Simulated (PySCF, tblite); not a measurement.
# C2H6BBrO2: bond homolysis, part 3 of 4

tblite 0.8.0 and PySCF 2.14.0. Atoms count from 0. The steps go on from the part before.

## Step 21: Single point (C₂H₆BO₂ radical): M06-2X/def2-TZVP

Geometry: PBE0-D3(BJ)/def2-SVP.

The job: settings as JSON, then the geometry in Å.

```
{"job": {"kind": "sp", "xc": "M06-2X", "basis": "def2-TZVP", "grid": 3}, "charge": 0, "multiplicity": 2}
C     -2.099560    -0.243640     0.508938
O     -1.473301     0.380644    -0.595385
B     -0.144611     0.380015    -0.755626
O      0.703076    -0.182711     0.128320
C      2.098100    -0.197307    -0.041217
H     -1.464188    -0.207518     1.406896
H     -3.047073     0.276296     0.708029
H     -2.319635    -1.297426     0.275488
H      2.414366     0.442745    -0.880288
H      2.578711     0.159837     0.882096
H      2.438942    -1.226961    -0.232970
```

What it wrote:

```text
coarse grid: 40736 points
cycle   1  E = -255.0291045092  dE =  7.179e-01  |g| = 4.821e-01  |ddm| = 1.714e+00
cycle   2  E = -255.0088722677  dE =  2.023e-02  |g| = 5.774e-01  |ddm| = 5.378e-01
cycle   3  E = -255.1198026740  dE = -1.109e-01  |g| = 3.592e-02  |ddm| = 2.802e-01
cycle   4  E = -255.1206989198  dE = -8.962e-04  |g| = 1.007e-02  |ddm| = 6.700e-02
cycle   5  E = -255.1208027493  dE = -1.038e-04  |g| = 5.325e-03  |ddm| = 2.009e-02
cycle   6  E = -255.1208229695  dE = -2.022e-05  |g| = 2.324e-03  |ddm| = 9.829e-03
cycle   7  E = -255.1208273236  dE = -4.354e-06  |g| = 1.111e-03  |ddm| = 4.112e-03
final grid: 129296 points
cycle   8  E = -255.1215650671  dE = -5.638e-06  |g| = 1.411e-03  |ddm| = 7.345e-03
cycle   9  E = -255.1215648034  dE =  2.636e-07  |g| = 1.790e-03  |ddm| = 1.817e-03
cycle  10  E = -255.1215658801  dE = -1.077e-06  |g| = 1.469e-04  |ddm| = 8.799e-04
cycle  11  E = -255.1215658996  dE = -1.949e-08  |g| = 1.009e-04  |ddm| = 2.125e-04
cycle  12  E = -255.1215659070  dE = -7.423e-09  |g| = 3.478e-05  |ddm| = 1.287e-04
converged SCF energy = -255.1215659070
```

Wall time 33 s (1 thread of Arm Neoverse V1, shared host).

## Step 22: Bond homolysis: M06-2X/def2-TZVP

This step combines the energies above: geometries from PBE0-D3(BJ)/def2-SVP, zero-point and thermal terms from GFN2-xTB.

The job: settings as JSON, then the geometry in Å.

```
{"job": {"kind": "bd", "cap": 8, "geom": {"xc": "PBE0", "basis": "def2-SVP", "d3": "d3bj", "grid": 1}, "level": {"xc": "M06-2X", "basis": "def2-TZVP", "grid": 3}}, "charge": 0, "multiplicity": 1}
C     -2.045268    -0.265973     0.575826
O     -1.514971     0.563840    -0.432060
B     -0.196508     0.593470    -0.687916
Br     0.381800     1.774893    -2.113622
O      0.665318    -0.159897     0.019956
C      2.060888    -0.226651    -0.117199
H     -1.390656    -0.301301     1.459915
H     -3.027058     0.133958     0.863703
H     -2.179273    -1.293762     0.201850
H      2.420730     0.400074    -0.947351
H      2.534570     0.109592     0.817564
H      2.354484    -1.271097    -0.300700
```

Output (the driver's rows laid out field by field):

```text
homolysis bond by bond, M06-2X/def2-TZVP // PBE0-D3(BJ)/def2-SVP

row 1
  atoms                   0 6
  elements                C H
  length                  1.1006
  fragments               formula C2H5BBrO2, charge 0, multiplicity 2, smiles [CH2]OB(Br)OC, kept yes, pieces 1, point_group C1, largest_spin C 0.957; formula H, charge 0, multiplicity 2, smiles [H], kept yes, pieces 1
  electronic              438.02
  zero_kelvin             400.73
  enthalpy                407.06
  free_energy             371.92

row 2
  atoms                   1 2
  elements                O B
  length                  1.3434
  fragments               formula CH3O, charge 0, multiplicity 2, smiles C[O], kept yes, pieces 1, point_group Cs, largest_spin O 0.914; formula CH3BBrO, charge 0, multiplicity 2, smiles CO[B]Br, kept yes, pieces 1, point_group Cs, largest_spin B 0.891
  electronic              575.72
  zero_kelvin             550.66
  enthalpy                553.34
  free_energy             500.23

row 3
  atoms                   0 1
  elements                C O
  length                  1.4091
  fragments               formula CH3, charge 0, multiplicity 2, smiles [CH3], kept yes, pieces 1, point_group D3h, largest_spin C 1.111; formula CH3BBrO2, charge 0, multiplicity 2, smiles COB([O])Br, kept yes, pieces 1, point_group C1, faults geometry_not_converged thermal_terms_from_another_structure, largest_spin Br 0.584
  electronic              442.51
  zero_kelvin             415.65
  enthalpy                423.73
  free_energy             368.59

row 4
  atoms                   2 3
  elements                B Br
  length                  1.9398
  fragments               formula C2H6BO2, charge 0, multiplicity 2, smiles CO[B]OC, kept yes, pieces 1, point_group C1, largest_spin B 0.915; formula Br, charge 0, multiplicity 2, smiles [Br], kept yes, pieces 1
  electronic              438.17
  zero_kelvin             429.48
  enthalpy                432.71
  free_energy             388.62
```

Run time: 15 min. Hardware: 1 thread of Arm Neoverse V1, shared host.

Some single points behind these values are not shown above.

Dissociation energies (kJ/mol, gas phase, 298 K for the thermal columns):

| bond | fragments | electronic | enthalpy | free energy |
| --- | --- | --- | --- | --- |
| C0–H6 | [CH2]OB(Br)OC + [H] | 438.0 | 407.1 | 371.9 |
| O1–B2 | C[O] + CO[B]Br | 575.7 | 553.3 | 500.2 |
| C0–O1 | [CH3] + COB([O])Br | 442.5 | 423.7 | 368.6 |
| B2–Br3 | CO[B]OC + [Br] | 438.2 | 432.7 | 388.6 |

The driver flags rows whose values are rough: a geometry that did not converge (C0–O1); thermal terms taken from another structure (C0–O1).

## Step 23: Single point (C₂H₆BBrO₂): BHandHLYP/def2-TZVP

Geometry: PBE0-D3(BJ)/def2-SVP.

Settings changed since step 22:

```diff
@@ -1,2 +1,2 @@
-{"job": {"kind": "bd", "cap": 8, "geom": {"xc": "PBE0", "basis": "def2-SVP", "d3": "d3bj", "grid": 1}, "level": {"xc": "M06-2X", "basis": "def2-TZVP", "grid": 3}}, "charge": 0, "multiplicity": 1}
+{"job": {"kind": "sp", "xc": "BHandHLYP", "basis": "def2-TZVP", "grid": 2}, "charge": 0, "multiplicity": 1}
 C     -2.045268    -0.265973     0.575826
```

What it wrote:

```text
coarse grid: 48064 points
cycle   1  E = -2829.2604869036  dE = -2.141e-01  |g| = 7.565e-01  |ddm| = 2.541e+00
cycle   2  E = -2829.2453537280  dE =  1.513e-02  |g| = 8.319e-01  |ddm| = 7.871e-01
cycle   3  E = -2829.3587603159  dE = -1.134e-01  |g| = 5.956e-02  |ddm| = 4.178e-01
cycle   4  E = -2829.3593903913  dE = -6.301e-04  |g| = 1.646e-02  |ddm| = 5.116e-02
cycle   5  E = -2829.3594563382  dE = -6.595e-05  |g| = 6.995e-03  |ddm| = 2.219e-02
cycle   6  E = -2829.3594679002  dE = -1.156e-05  |g| = 8.002e-04  |ddm| = 5.277e-03
cycle   7  E = -2829.3594680408  dE = -1.406e-07  |g| = 2.993e-04  |ddm| = 8.949e-04
final grid: 101352 points
cycle   8  E = -2829.3594825465  dE = -2.392e-08  |g| = 2.399e-04  |ddm| = 1.256e-03
cycle   9  E = -2829.3594825498  dE = -3.317e-09  |g| = 2.059e-04  |ddm| = 2.759e-04
cycle  10  E = -2829.3594825576  dE = -7.767e-09  |g| = 1.102e-05  |ddm| = 1.143e-04
converged SCF energy = -2829.3594825576
```

Run time: 15 s. Hardware: 1 thread of Arm Neoverse V1, shared host; peak memory 0.97 GiB.

## Step 24: Single point (C2H5BBrO2 radical): BHandHLYP/def2-TZVP

Geometry: PBE0-D3(BJ)/def2-SVP.

The job: settings as JSON, then the geometry in Å.

```
{"job": {"kind": "sp", "xc": "BHandHLYP", "basis": "def2-TZVP", "grid": 2}, "charge": 0, "multiplicity": 2}
C     -2.161118    -0.244867     0.289444
O     -1.535335     0.623502    -0.534049
B     -0.189926     0.656824    -0.709015
Br     0.479312     1.969874    -1.959152
O      0.603779    -0.190228    -0.036010
C      2.002723    -0.294707    -0.105332
H     -3.242699    -0.141694     0.347350
H     -1.571802    -0.971793     0.848470
H      2.418879     0.329483    -0.910474
H      2.440573     0.018509     0.854483
H      2.270332    -1.346070    -0.285965
```

What it wrote:

```text
coarse grid: 45592 points
cycle   1  E = -2828.6052090245  dE = -1.629e-01  |g| = 5.110e-01  |ddm| = 1.803e+00
cycle   2  E = -2828.5974954764  dE =  7.714e-03  |g| = 5.505e-01  |ddm| = 5.217e-01
cycle   3  E = -2828.6967449653  dE = -9.925e-02  |g| = 4.883e-02  |ddm| = 2.675e-01
cycle   4  E = -2828.6977048341  dE = -9.599e-04  |g| = 1.626e-02  |ddm| = 4.249e-02
cycle   5  E = -2828.6978626096  dE = -1.578e-04  |g| = 7.409e-03  |ddm| = 2.007e-02
cycle   6  E = -2828.6978950653  dE = -3.246e-05  |g| = 2.573e-03  |ddm| = 6.342e-03
cycle   7  E = -2828.6979013867  dE = -6.321e-06  |g| = 1.391e-03  |ddm| = 3.584e-03
final grid: 95976 points
cycle   8  E = -2828.6979253633  dE = -4.915e-07  |g| = 1.551e-03  |ddm| = 1.934e-03
cycle   9  E = -2828.6979250988  dE =  2.645e-07  |g| = 1.906e-03  |ddm| = 1.693e-03
cycle  10  E = -2828.6979263473  dE = -1.249e-06  |g| = 1.638e-04  |ddm| = 8.973e-04
cycle  11  E = -2828.6979263763  dE = -2.897e-08  |g| = 1.025e-04  |ddm| = 2.318e-04
cycle  12  E = -2828.6979263875  dE = -1.115e-08  |g| = 2.201e-05  |ddm| = 1.732e-04
cycle  13  E = -2828.6979263876  dE = -1.837e-10  |g| = 4.330e-06  |ddm| = 1.460e-05
converged SCF energy = -2828.6979263876
```

Wall time 34 s (1 thread of Arm Neoverse V1, shared host); peak memory 0.95 GiB.

## Step 25: Single point (H radical): BHandHLYP/def2-TZVP

Geometry: atom.

The job: settings as JSON, then the geometry in Å.

```
{"job": {"kind": "sp", "xc": "BHandHLYP", "basis": "def2-TZVP", "grid": 2}, "charge": 0, "multiplicity": 2}
H      0.000000     0.000000     0.000000
```

What it wrote:

```text
coarse grid: 624 points
cycle   1  E = -0.4922147328  dE = -9.926e-02  |g| = 6.281e-02  |ddm| = 3.929e-01
cycle   2  E = -0.4983419763  dE = -6.127e-03  |g| = 1.175e-02  |ddm| = 1.499e-01
cycle   3  E = -0.4985875877  dE = -2.456e-04  |g| = 4.473e-04  |ddm| = 3.774e-02
cycle   4  E = -0.4985877880  dE = -2.004e-07  |g| = 9.108e-06  |ddm| = 1.281e-03
final grid: 5376 points
cycle   5  E = -0.4985638558  dE = -1.024e-08  |g| = 2.210e-05  |ddm| = 1.907e-04
cycle   6  E = -0.4985638560  dE = -2.542e-10  |g| = 3.398e-06  |ddm| = 3.301e-05
converged SCF energy = -0.4985638560
```

Run time: 0.05 s. Hardware: 1 thread of Arm Neoverse V1, shared host.

## Step 26: Single point (CH₃O radical): BHandHLYP/def2-TZVP

Geometry: PBE0-D3(BJ)/def2-SVP.

The job: settings as JSON, then the geometry in Å.

```
{"job": {"kind": "sp", "xc": "BHandHLYP", "basis": "def2-TZVP", "grid": 2}, "charge": 0, "multiplicity": 2}
C     -2.039119    -0.213006     0.570077
O     -1.498113     0.514165    -0.428064
H     -1.392592    -0.311374     1.467707
H     -3.065137     0.099876     0.858294
H     -2.147136    -1.247273     0.163669
```

What it wrote:

```text
coarse grid: 4032 points
cycle   1  E = -114.9279844760  dE =  7.124e-02  |g| = 4.238e-01  |ddm| = 1.025e+00
cycle   2  E = -114.9033881652  dE =  2.460e-02  |g| = 5.874e-01  |ddm| = 5.980e-01
cycle   3  E = -115.0341212227  dE = -1.307e-01  |g| = 6.520e-02  |ddm| = 3.678e-01
cycle   4  E = -115.0391144433  dE = -4.993e-03  |g| = 1.787e-02  |ddm| = 8.346e-02
cycle   5  E = -115.0398082272  dE = -6.938e-04  |g| = 4.976e-03  |ddm| = 2.981e-02
cycle   6  E = -115.0398506104  dE = -4.238e-05  |g| = 1.775e-03  |ddm| = 7.466e-03
cycle   7  E = -115.0398540887  dE = -3.478e-06  |g| = 6.189e-04  |ddm| = 2.204e-03
final grid: 38536 points
cycle   8  E = -115.0394031726  dE = -7.714e-06  |g| = 1.247e-03  |ddm| = 8.530e-03
cycle   9  E = -115.0394034326  dE = -2.600e-07  |g| = 1.116e-03  |ddm| = 1.204e-03
cycle  10  E = -115.0394039220  dE = -4.894e-07  |g| = 1.698e-04  |ddm| = 5.556e-04
cycle  11  E = -115.0394039550  dE = -3.306e-08  |g| = 9.944e-05  |ddm| = 2.093e-04
cycle  12  E = -115.0394039657  dE = -1.068e-08  |g| = 3.832e-05  |ddm| = 1.150e-04
cycle  13  E = -115.0394039696  dE = -3.937e-09  |g| = 1.292e-05  |ddm| = 8.913e-05
converged SCF energy = -115.0394039696
```

Run time: 1.6 s. Hardware: 1 thread of Arm Neoverse V1, shared host.

## Step 27: Single point (CH₃BBrO radical): BHandHLYP/def2-TZVP

Geometry: PBE0-D3(BJ)/def2-SVP.

The job: settings as JSON, then the geometry in Å.

```
{"job": {"kind": "sp", "xc": "BHandHLYP", "basis": "def2-TZVP", "grid": 2}, "charge": 0, "multiplicity": 2}
B     -0.170633     0.603976    -0.664058
Br     0.274652     1.756570    -2.146372
O      0.683902    -0.117608     0.029547
C      2.088015    -0.225209    -0.128718
H      2.443464     0.398152    -0.962707
H      2.570229     0.094178     0.805545
H      2.339133    -1.278007    -0.317823
```

What it wrote:

```text
coarse grid: 30288 points
cycle   1  E = -2714.0477283853  dE = -5.643e-01  |g| = 4.043e-01  |ddm| = 1.522e+00
cycle   2  E = -2714.0319081978  dE =  1.582e-02  |g| = 4.830e-01  |ddm| = 4.893e-01
cycle   3  E = -2714.1125132500  dE = -8.061e-02  |g| = 5.159e-02  |ddm| = 2.312e-01
cycle   4  E = -2714.1139131843  dE = -1.400e-03  |g| = 1.629e-02  |ddm| = 5.564e-02
cycle   5  E = -2714.1141684385  dE = -2.553e-04  |g| = 6.758e-03  |ddm| = 3.231e-02
cycle   6  E = -2714.1142130121  dE = -4.457e-05  |g| = 2.427e-03  |ddm| = 1.070e-02
cycle   7  E = -2714.1142221940  dE = -9.182e-06  |g| = 8.784e-04  |ddm| = 6.979e-03
final grid: 62816 points
cycle   8  E = -2714.1142171875  dE = -7.267e-07  |g| = 6.922e-04  |ddm| = 1.583e-03
cycle   9  E = -2714.1142173830  dE = -1.955e-07  |g| = 6.007e-04  |ddm| = 1.023e-03
cycle  10  E = -2714.1142175226  dE = -1.396e-07  |g| = 1.201e-04  |ddm| = 4.098e-04
cycle  11  E = -2714.1142175589  dE = -3.623e-08  |g| = 5.434e-05  |ddm| = 4.175e-04
cycle  12  E = -2714.1142175610  dE = -2.088e-09  |g| = 1.279e-05  |ddm| = 7.429e-05
converged SCF energy = -2714.1142175610
```

Run time: 12 s. Hardware: 1 thread of Arm Neoverse V1, shared host.

## Step 28: Single point (CH₃ radical): BHandHLYP/def2-TZVP

Geometry: PBE0-D3(BJ)/def2-SVP.

The job: settings as JSON, then the geometry in Å.

```
{"job": {"kind": "sp", "xc": "BHandHLYP", "basis": "def2-TZVP", "grid": 2}, "charge": 0, "multiplicity": 2}
C     -2.155400    -0.429549     0.764028
H     -1.302962    -0.234830     1.415492
H     -3.028071     0.223344     0.798086
H     -2.134963    -1.276889     0.078021
```

What it wrote:

```text
coarse grid: 2952 points
cycle   1  E = -39.8238310872  dE = -2.169e-01  |g| = 8.685e-02  |ddm| = 8.088e-01
cycle   2  E = -39.8284824493  dE = -4.651e-03  |g| = 2.797e-02  |ddm| = 7.369e-02
cycle   3  E = -39.8289565586  dE = -4.741e-04  |g| = 1.653e-02  |ddm| = 3.101e-02
cycle   4  E = -39.8291257249  dE = -1.692e-04  |g| = 3.114e-03  |ddm| = 1.132e-02
cycle   5  E = -39.8291435970  dE = -1.787e-05  |g| = 6.575e-04  |ddm| = 6.496e-03
cycle   6  E = -39.8291444006  dE = -8.036e-07  |g| = 1.107e-04  |ddm| = 1.374e-03
final grid: 27328 points
cycle   7  E = -39.8282144697  dE = -4.638e-06  |g| = 8.970e-04  |ddm| = 5.756e-03
cycle   8  E = -39.8282146962  dE = -2.265e-07  |g| = 6.235e-04  |ddm| = 9.877e-04
cycle   9  E = -39.8282148879  dE = -1.917e-07  |g| = 3.513e-05  |ddm| = 3.725e-04
cycle  10  E = -39.8282148894  dE = -1.474e-09  |g| = 7.610e-06  |ddm| = 6.926e-05
converged SCF energy = -39.8282148894
```

Wall time 0.52 s (1 thread of Arm Neoverse V1, shared host).

## Step 29: Single point (CH₃BBrO₂ radical, COB([O])Br): BHandHLYP/def2-TZVP

Geometry: PBE0-D3(BJ)/def2-SVP.

The job: settings as JSON, then the geometry in Å.

```
{"job": {"kind": "sp", "xc": "BHandHLYP", "basis": "def2-TZVP", "grid": 2}, "charge": 0, "multiplicity": 2}
O     -1.418961     0.898054    -0.367432
B     -0.263128     0.413174    -0.481659
Br     0.351517     2.041567    -1.909398
O      0.674719    -0.471507    -0.238298
C      2.081794    -0.292698    -0.214220
H      2.419211     0.217331    -1.125939
H      2.371290     0.289670     0.671321
H      2.532778    -1.291064    -0.160580
```

What it wrote:

```text
coarse grid: 35472 points
cycle   1  E = -2789.1949680028  dE = -4.154e-01  |g| = 6.597e-01  |ddm| = 1.669e+00
cycle   2  E = -2788.8729650678  dE =  3.220e-01  |g| = 1.107e+00  |ddm| = 9.649e-01
cycle   3  E = -2789.3629066016  dE = -4.899e-01  |g| = 1.331e-01  |ddm| = 6.549e-01
cycle   4  E = -2789.3700154270  dE = -7.109e-03  |g| = 8.254e-02  |ddm| = 1.187e-01
cycle   5  E = -2789.3731938743  dE = -3.178e-03  |g| = 2.911e-02  |ddm| = 5.356e-02
cycle   6  E = -2789.3742027535  dE = -1.009e-03  |g| = 1.889e-02  |ddm| = 3.974e-02
cycle   7  E = -2789.3751234326  dE = -9.207e-04  |g| = 1.270e-02  |ddm| = 5.335e-02
cycle   8  E = -2789.3756467563  dE = -5.233e-04  |g| = 5.860e-03  |ddm| = 4.913e-02
cycle   9  E = -2789.3758261081  dE = -1.794e-04  |g| = 2.168e-03  |ddm| = 3.901e-02
cycle  10  E = -2789.3758416950  dE = -1.559e-05  |g| = 7.391e-04  |ddm| = 1.176e-02
cycle  11  E = -2789.3758427712  dE = -1.076e-06  |g| = 2.893e-04  |ddm| = 3.418e-03
final grid: 74024 points
cycle  12  E = -2789.3758596480  dE = -7.518e-08  |g| = 2.623e-04  |ddm| = 1.196e-03
cycle  13  E = -2789.3758596569  dE = -8.905e-09  |g| = 3.015e-04  |ddm| = 3.113e-04
cycle  14  E = -2789.3758596921  dE = -3.516e-08  |g| = 7.222e-05  |ddm| = 1.664e-04
cycle  15  E = -2789.3758596974  dE = -5.311e-09  |g| = 4.062e-05  |ddm| = 7.506e-05
converged SCF energy = -2789.3758596974
```

Wall time 20 s (1 thread of Arm Neoverse V1, shared host).

## Step 30: Single point (C2H6BO2 radical): BHandHLYP/def2-TZVP

Geometry: PBE0-D3(BJ)/def2-SVP.

The job: settings as JSON, then the geometry in Å.

```
{"job": {"kind": "sp", "xc": "BHandHLYP", "basis": "def2-TZVP", "grid": 2}, "charge": 0, "multiplicity": 2}
C     -2.099560    -0.243640     0.508938
O     -1.473301     0.380644    -0.595385
B     -0.144611     0.380015    -0.755626
O      0.703076    -0.182711     0.128320
C      2.098100    -0.197307    -0.041217
H     -1.464188    -0.207518     1.406896
H     -3.047073     0.276296     0.708029
H     -2.319635    -1.297426     0.275488
H      2.414366     0.442745    -0.880288
H      2.578711     0.159837     0.882096
H      2.438942    -1.226961    -0.232970
```

What it wrote:

```text
coarse grid: 9152 points
cycle   1  E = -254.9913000645  dE =  6.568e-01  |g| = 5.098e-01  |ddm| = 1.702e+00
cycle   2  E = -254.9742123904  dE =  1.709e-02  |g| = 5.864e-01  |ddm| = 5.890e-01
cycle   3  E = -255.0902260096  dE = -1.160e-01  |g| = 3.554e-02  |ddm| = 2.989e-01
cycle   4  E = -255.0911267459  dE = -9.007e-04  |g| = 9.671e-03  |ddm| = 5.819e-02
cycle   5  E = -255.0912186001  dE = -9.185e-05  |g| = 4.810e-03  |ddm| = 1.953e-02
cycle   6  E = -255.0912359989  dE = -1.740e-05  |g| = 2.079e-03  |ddm| = 7.424e-03
cycle   7  E = -255.0912398133  dE = -3.814e-06  |g| = 1.038e-03  |ddm| = 4.402e-03
final grid: 88272 points
cycle   8  E = -255.0894004546  dE = -3.187e-05  |g| = 2.104e-03  |ddm| = 2.373e-02
cycle   9  E = -255.0894004723  dE = -1.767e-08  |g| = 2.153e-03  |ddm| = 2.563e-03
cycle  10  E = -255.0894021458  dE = -1.673e-06  |g| = 3.005e-04  |ddm| = 1.107e-03
cycle  11  E = -255.0894021725  dE = -2.672e-08  |g| = 1.357e-04  |ddm| = 2.100e-04
cycle  12  E = -255.0894021803  dE = -7.845e-09  |g| = 1.836e-05  |ddm| = 8.103e-05
converged SCF energy = -255.0894021803
```

Wall time 13 s (1 thread of Arm Neoverse V1, shared host).

## Step 31: Bond homolysis: BHandHLYP/def2-TZVP

This step combines the energies above: geometries from PBE0-D3(BJ)/def2-SVP, zero-point and thermal terms from GFN2-xTB.

The job: settings as JSON, then the geometry in Å.

```
{"job": {"kind": "bd", "cap": 8, "geom": {"xc": "PBE0", "basis": "def2-SVP", "d3": "d3bj", "grid": 1}, "level": {"xc": "BHandHLYP", "basis": "def2-TZVP"}}, "charge": 0, "multiplicity": 1}
C     -2.045268    -0.265973     0.575826
O     -1.514971     0.563840    -0.432060
B     -0.196508     0.593470    -0.687916
Br     0.381800     1.774893    -2.113622
O      0.665318    -0.159897     0.019956
C      2.060888    -0.226651    -0.117199
H     -1.390656    -0.301301     1.459915
H     -3.027058     0.133958     0.863703
H     -2.179273    -1.293762     0.201850
H      2.420730     0.400074    -0.947351
H      2.534570     0.109592     0.817564
H      2.354484    -1.271097    -0.300700
```

Output (the driver's rows laid out field by field):

```text
homolysis bond by bond, BHandHLYP/def2-TZVP // PBE0-D3(BJ)/def2-SVP

row 1
  atoms                   0 6
  elements                C H
  length                  1.1006
  fragments               formula C2H5BBrO2, charge 0, multiplicity 2, smiles [CH2]OB(Br)OC, kept yes, pieces 1, point_group C1, largest_spin C 0.959; formula H, charge 0, multiplicity 2, smiles [H], kept yes, pieces 1
  electronic              427.94
  zero_kelvin             390.65
  enthalpy                396.97
  free_energy             361.83

row 2
  atoms                   1 2
  elements                O B
  length                  1.3434
  fragments               formula CH3O, charge 0, multiplicity 2, smiles C[O], kept yes, pieces 1, point_group Cs, largest_spin O 0.936; formula CH3BBrO, charge 0, multiplicity 2, smiles CO[B]Br, kept yes, pieces 1, point_group Cs, largest_spin B 0.857
  electronic              540.49
  zero_kelvin             515.43
  enthalpy                518.11
  free_energy             465.0

row 3
  atoms                   0 1
  elements                C O
  length                  1.4091
  fragments               formula CH3, charge 0, multiplicity 2, smiles [CH3], kept yes, pieces 1, point_group D3h, largest_spin C 1.098; formula CH3BBrO2, charge 0, multiplicity 2, smiles COB([O])Br, kept yes, pieces 1, point_group C1, faults geometry_not_converged thermal_terms_from_another_structure, largest_spin O 0.587
  electronic              408.02
  zero_kelvin             381.17
  enthalpy                389.24
  free_energy             334.11

row 4
  atoms                   2 3
  elements                B Br
  length                  1.9398
  fragments               formula C2H6BO2, charge 0, multiplicity 2, smiles CO[B]OC, kept yes, pieces 1, point_group C1, largest_spin B 0.892; formula Br, charge 0, multiplicity 2, smiles [Br], kept yes, pieces 1
  electronic              425.49
  zero_kelvin             416.8
  enthalpy                420.03
  free_energy             375.94
```

It took 96 s on 1 thread of Arm Neoverse V1, shared host.

Some single points behind these values are not shown above.

Dissociation energies (kJ/mol, gas phase, 298 K for the thermal columns):

| bond | fragments | electronic | enthalpy | free energy |
| --- | --- | --- | --- | --- |
| C0–H6 | [CH2]OB(Br)OC + [H] | 427.9 | 397.0 | 361.8 |
| O1–B2 | C[O] + CO[B]Br | 540.5 | 518.1 | 465.0 |
| C0–O1 | [CH3] + COB([O])Br | 408.0 | 389.2 | 334.1 |
| B2–Br3 | CO[B]OC + [Br] | 425.5 | 420.0 | 375.9 |

The driver flags rows whose values are rough: a geometry that did not converge (C0–O1); thermal terms taken from another structure (C0–O1).

(Part 3 of 4 ends here.)
